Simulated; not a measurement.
Input for the program: R-B3LYP/def2-TZVPPD on SiH4 (SMILES [SiH4]) with ghost functions, monomers drawn apart or pushed together. Files ending in .json are basis or fitting sets from the Basis Set Exchange.

Input:
```yaml
crystal:
  periodic: [false, false, false]
  atoms:
    - {symbol: Si, position_ang: [-0.04432004, -0.30236445, 0.09889973]}
    - {symbol: H, position_ang: [0.63094637, -1.58136618, 0.40109722]}
    - {symbol: H, position_ang: [-1.41016514, -0.30164949, 0.66879936]}
    - {symbol: H, position_ang: [-0.13677425, -0.12743474, -1.37007421]}
    - {symbol: H, position_ang: [0.72520626, 0.82593718, 0.66896563]}
basis:
  gaussian:
    orbitals: def2-TZVPPD.json
    ghost_atoms:
      - {symbol: C, position_ang: [-0.86631324, 1.24683356, 3.24011786]}
      - {symbol: Br, position_ang: [0.04261662, -0.46509359, 3.51152104]}
      - {symbol: H, position_ang: [-0.19032049, 1.89146053, 2.68982722]}
      - {symbol: H, position_ang: [-1.09480426, 1.65554780, 4.21798231]}
      - {symbol: H, position_ang: [-1.76882194, 1.05055621, 2.67239401]}
hamiltonian:
  xc: {name: B3LYP}
scf: {lower_state_search: off}
```

It printed:

```
Functional definition: B3LYP
[...]
these checks for a lower state are left out or cut short: stability, starts, cluster_reference, orbital_swaps, neighbouring_geometries, increment
integrals: 0.21 GiB planned
1277 factors; their error is unknown
mean field: 1.55 GiB planned
mean field evaluation 1: about -7943.0292 eV, gradient 1.1e1 eV
mean field evaluation 2: about -7943.3819 eV, gradient 5.2e0 eV
mean field evaluation 4: about -7943.4675 eV, gradient 9.9e-2 eV
mean field evaluation 8: about -7943.4749 eV, gradient 1.8e-3 eV
mean field -7943.47488064 eV, -291.9173175828 hartree, gradient 4.9e-6 eV, S^2 0.000000; 0 other end points of the search recorded, 0 dependent functions left out
reference -7943.47510747 eV, -291.9173259186 hartree; 9, 9 occupied and 252, 252 virtual orbitals, 1277 factors
Total energy: -7943.47510747 eV, -291.9173259186 hartree
Checks for a lower state left out: stability, starts, cluster_reference, orbital_swaps, neighbouring_geometries, increment
```

The run converged.

Cost: about 3 core-seconds (a rough figure).
